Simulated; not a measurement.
The input (input.yaml):

```yaml
crystal:
  periodic: [false, false, false]
  atoms:
    - { symbol: C, position_ang: [-0.473457, 0.553559, -0.413063] }
    - { symbol: B, position_ang: [0.300032, -0.350748, 0.261361] }
    - { symbol: Cl, position_ang: [1.261756, -1.475136, 1.099297] }
    - { symbol: H, position_ang: [-1.088331, 1.272325, -0.947595] }
magnetization:
  spin_polarized: true
  initial_magnetization: 1
basis:
  gaussian: { orbitals: def2-SVP }
hamiltonian:
  xc: pbe
  dispersion: d4
md:
  timestep: 0.5
  n_steps: 129
  ensemble: nvt_langevin
  temperature: 2000.0
  initial_velocities: maxwell_boltzmann
  seed: 679830
  friction: 0.005
```

Command:

```bash
$ dft run input.yaml --threads 1 --pin off --max-ram 2048MiB --backend cpu --events-out ev --progress --plain --runs-dir out
```

Hardware: 1 thread of Arm Neoverse V1, on a shared host.

Task: Roughly how long does this run take, and how much memory?

Result: 8.6 min, with a peak of 0.11 GiB, for 130 ionic steps.
